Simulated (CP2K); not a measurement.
# C2H5F2NO (SMILES NCC(O)(F)F): GFN2-xTB

What is the vertical electron affinity of C2H5F2NO at GFN2-xTB? 

Program for the calculation: CP2K 2026.2.

2 further runs of the same task are left out: 2 set aside as unsound or not needed.

## 1. The structure to begin with

C2H5F2NO has 11 atoms, charge 0, and is taken as a singlet. As SMILES, `NCC(O)(F)F`. Geometry: a rough force-field guess. This is one conformer, not always the lowest.

Bond lengths: N1–C2 1.508 Å, C2–C3 1.568 Å, C3–O4 1.309 Å, C3–F5 1.358 Å, C3–F6 1.370 Å, N1–H7 1.042 Å, N1–H8 0.971 Å, C2–H9 1.130 Å, C2–H10 1.100 Å, O4–H11 0.967 Å. Some angles: N1–C2–C3 115.4°, C2–C3–O4 110.5°, C2–C3–F5 108.9°, C2–C3–F6 109.5°, O4–C3–F5 109.7°, O4–C3–F6 110.2°, F5–C3–F6 108.0°, N1–C2–H9 108.4°, N1–C2–H10 108.4°, C3–C2–H9 108.4°.

## 2. Energy and forces at GFN2-xTB

The input, molecule.xyz:

```xyz
11

N      0.488400    -1.347800    -0.458300
C      0.544000    -0.116600     0.410400
C     -0.554200     0.964100     0.118500
O     -1.750300     0.438500     0.207200
F     -0.362500     1.458100    -1.131500
F     -0.425500     1.999500     1.007100
H      0.648400    -1.007500    -1.429900
H      1.231300    -1.934700    -0.241400
H      0.452700    -0.436400     1.489900
H      1.546400     0.327000     0.320700
H     -1.753100    -0.401200    -0.272200
```

The input, gas.inp:

```
&global
  project gas
  run_type ENERGY_FORCE
  print_level MEDIUM
&end global

&force_eval
  method QS
  &dft
    # Quickstep
    &qs
      method XTB
      eps_default 1.0E-10
      &xtb
        gfn_type TBLITE
        &tblite
          method GFN2
        &end tblite
        check_atomic_charges F
      &end xtb
    &end qs
    # isolated system
    &poisson
      periodic NONE
      poisson_solver ANALYTIC
    &end poisson
    &scf
      scf_guess ATOMIC
      eps_scf 1.0E-07
      max_scf 150
      added_mos 2
      &diagonalization
        algorithm STANDARD
      &end diagonalization
      &mixing
        method DIRECT_P_MIXING
        alpha 0.4
      &end mixing
      &smear ON
        method FERMI_DIRAC
        electronic_temperature [K] 300
      &end smear
    &end scf
    # extra output
    &print
      &moments
        periodic F
        reference COM
        max_moment 1
      &end moments
      &mo ON
        energies T
        occupation_numbers T
        ndigits 6
        &each
          qs_scf 0
        &end each
        add_last NUMERIC
      &end mo
      &hirshfeld OFF
      &end hirshfeld
    &end print
  &end dft
  # structure
  &subsys
    # vacuum box
    &cell
      abc 11.3 11.9 10.9
      periodic NONE
    &end cell
    &topology
      coord_file_name molecule.xyz
      coord_file_format XYZ
      &center_coordinates
      &end center_coordinates
    &end topology
  &end subsys
  &print
    &forces ON
    &end forces
  &end print
&end force_eval
```

On the command line:

```console
$ OMP_NUM_THREADS=1 cp2k.psmp gas.inp > gas.out
```

Output (excerpt; [...] marks lines left out):

```text
CP2K| version string:                                       CP2K version 2026.2
[...]
 GLOBAL| Method name                                                        CP2K
[...]
 GLOBAL| Run type                                                   ENERGY_FORCE
[...]
                             - Atoms:                                         11
[...]
                             - Spherical basis functions:                     29
[...]
 Number of electrons:                                                         38
[...]
  *** SCF run converged in    14 steps ***
[...]
  Fermi energy:                                                -0.08448737616243
[...]
 TB_DIPOLE| Moment [Debye]          1.03911330      -3.26008143      -0.31989182
 TB_DIPOLE| Derivative [a.u.]       0.00000000       0.00000000       0.00000000
[...]
 ENERGY| Total FORCE_EVAL ( QS ) energy [hartree]            -23.270981431398404
 FORCES| Atomic forces [hartree/bohr]
 FORCES|   Atom     x               y               z               |f|
 FORCES|      1 -3.84360309E-02  5.92845675E-02 -1.57391376E-02   7.23858333E-02
 FORCES|      2  1.73932380E-02 -1.36821611E-02  1.17888893E-02   2.50739739E-02
 FORCES|      3  3.55318753E-02 -1.94077653E-02  1.21438302E-02   4.22687607E-02
 FORCES|      4 -3.60574303E-02 -5.93775849E-03  4.17635249E-03   3.67809349E-02
 FORCES|      5  6.72341193E-03  1.12868782E-02 -5.33701733E-03   1.41803259E-02
 FORCES|      6 -2.07782054E-04 -1.06465482E-02 -1.42288654E-02   1.77722473E-02
 FORCES|      7 -4.24295792E-03 -8.32455992E-03  1.35949138E-02   1.64961411E-02
 FORCES|      8  2.80474887E-02 -2.20347614E-02  1.19031769E-02   3.76015685E-02
 FORCES|      9 -4.44069187E-03  5.50377959E-03 -1.96917351E-02   2.09230917E-02
 FORCES|     10 -2.89125952E-03  6.98911768E-03  3.08971101E-04   7.56984879E-03
 FORCES|     11 -1.41986137E-03 -3.03078858E-03  1.08062167E-03   3.51701989E-03
 FORCES| Sum     2.49366500E-16 -4.55364912E-17 -9.08561421E-17
 FORCES| Total atomic force                                       2.69280638E-16
[...]
```

Wall time 1.1 s (1 thread of Intel Xeon Platinum 8488C (Sapphire Rapids), shared host); peak memory 0.19 GiB.

## 3. The doublet anion, same level

molecule.xyz is that of step 2.

The input, run.inp:

```
&GLOBAL
   PROJECT run
   RUN_TYPE ENERGY_FORCE
   PRINT_LEVEL MEDIUM
&END GLOBAL

&FORCE_EVAL
   METHOD QUICKSTEP
   &DFT
      CHARGE -1
      MULTIPLICITY 2
      UKS T
      # Quickstep
      &QS
         METHOD XTB
         EPS_DEFAULT 1.0E-10
         &XTB
            GFN_TYPE TBLITE
            &TBLITE
               METHOD GFN2
            &END TBLITE
            CHECK_ATOMIC_CHARGES F
         &END XTB
      &END QS
      # isolated system
      &POISSON
         PERIODIC NONE
         POISSON_SOLVER ANALYTIC
      &END POISSON
      &SCF
         SCF_GUESS ATOMIC
         EPS_SCF 1.0E-07
         MAX_SCF 150
         ADDED_MOS 8
         &DIAGONALIZATION
            ALGORITHM STANDARD
         &END DIAGONALIZATION
         &MIXING
            METHOD DIRECT_P_MIXING
            ALPHA 0.4
         &END MIXING
         &SMEAR ON
            METHOD FERMI_DIRAC
            ELECTRONIC_TEMPERATURE [K] 300
         &END SMEAR
      &END SCF
      # extra output
      &PRINT
         &MOMENTS
            PERIODIC F
            REFERENCE COM
            MAX_MOMENT 1
         &END MOMENTS
         &MO ON
            ENERGIES T
            OCCUPATION_NUMBERS T
            NDIGITS 6
            &EACH
               QS_SCF 0
            &END EACH
            ADD_LAST NUMERIC
         &END MO
         &HIRSHFELD OFF
         &END HIRSHFELD
      &END PRINT
   &END DFT
   &SUBSYS
      &CELL
         ABC 11.3 11.9 10.9
         PERIODIC NONE
      &END CELL
      &TOPOLOGY
         COORD_FILE_NAME molecule.xyz
         COORD_FILE_FORMAT XYZ
         &CENTER_COORDINATES
         &END CENTER_COORDINATES
      &END TOPOLOGY
   &END SUBSYS
   &PRINT
      &FORCES ON
      &END FORCES
   &END PRINT
&END FORCE_EVAL
```

On the command line:

```console
$ OMP_NUM_THREADS=1 cp2k.psmp -i run.inp -o run.out
```

Output (excerpt; [...] marks lines left out):

```text
CP2K| version string:                                       CP2K version 2026.2
[...]
 GLOBAL| Method name                                                        CP2K
[...]
 GLOBAL| Run type                                                   ENERGY_FORCE
[...]
                             - Atoms:                                         11
[...]
                             - Spherical basis functions:                     29
[...]
 Number of electrons:                                                         20
[...]
  *** SCF run converged in    16 steps ***
[...]
  Fermi energy:                                                 0.20663439873682
[...]
 TB_DIPOLE| Moment [Debye]         -1.90861976       0.38789017      -0.51010926
 TB_DIPOLE| Derivative [a.u.]       0.00000000       0.00000000       0.00000000
[...]
 ENERGY| Total FORCE_EVAL ( QS ) energy [hartree]            -23.196891264763977
 FORCES| Atomic forces [hartree/bohr]
 FORCES|   Atom     x               y               z               |f|
 FORCES|      1 -1.95632166E-02 -1.52997638E-01 -1.27347437E-01   2.00020915E-01
 FORCES|      2 -3.59973336E-02  1.78960910E-01  1.22892374E-01   2.20057608E-01
 FORCES|      3  8.07648138E-02 -1.40634483E-01 -5.07497759E-02   1.69931024E-01
 FORCES|      4 -6.17851687E-02 -1.07611645E-02  5.78968595E-03   6.29819831E-02
 FORCES|      5  2.98269574E-03  2.10564948E-02 -2.12528590E-02   3.00658687E-02
 FORCES|      6 -1.98172592E-02  1.82343542E-01  1.12739019E-01   2.15295094E-01
 FORCES|      7 -1.44683860E-03 -1.17965171E-02 -2.27172308E-02   2.56383255E-02
 FORCES|      8  5.48051858E-02 -7.53431989E-02  2.72434821E-03   9.32074465E-02
 FORCES|      9 -5.35888376E-03  4.08701486E-03 -1.71264878E-02   1.84048338E-02
 FORCES|     10  1.47116476E-05  4.53463972E-03 -7.55180337E-03   8.80868367E-03
 FORCES|     11  5.40129361E-03  5.50400596E-04  2.60016625E-03   6.01978223E-03
 FORCES| Sum     6.07153217E-17 -6.26668856E-17  1.30104261E-17
 FORCES| Total atomic force                                       8.82199525E-17
[...]
```

Run time: 1.1 s. Hardware: 1 thread of Intel Xeon Platinum 8488C (Sapphire Rapids), shared host; peak memory 0.19 GiB.

## 4. Results

At GFN2-xTB:

| quantity | value |
| --- | --- |
| singlet C2H5F2NO: total energy | -23.27098 Eh |
| singlet C2H5F2NO: dipole moment (from atomic charges alone) | 3.44 D |
| singlet C2H5F2NO: HOMO energy | -11.18 eV |
| singlet C2H5F2NO: LUMO energy | -1.42 eV |
| singlet C2H5F2NO: HOMO–LUMO gap | 9.76 eV |
| singlet C2H5F2NO: largest force on an atom | 3.722 eV/Å |
| doublet anion: total energy | -23.19689 Eh |
| doublet anion: HOMO energy (highest over α and β) | 5.42 eV |
| doublet anion: LUMO energy (lowest over α and β) | 5.83 eV |
| doublet anion: largest force on an atom | 11.316 eV/Å |
| vertical electron affinity (to the doublet anion) | -2.016 eV |

**Reading.** The anion lies 2.02 eV (46 kcal/mol) above the neutral: the electron isn't bound at this level. The largest force (singlet C2H5F2NO) is 3.72 eV/Å: the shape isn't a stationary point for this species at this level. The dipole (singlet C2H5F2NO) comes from point charges on the atoms alone, without atomic dipoles, so it is partial. The HOMO (doublet anion) lies at positive energy, 5.42 eV: the electron is unbound at this level or held by a compact basis; values depend on the basis.
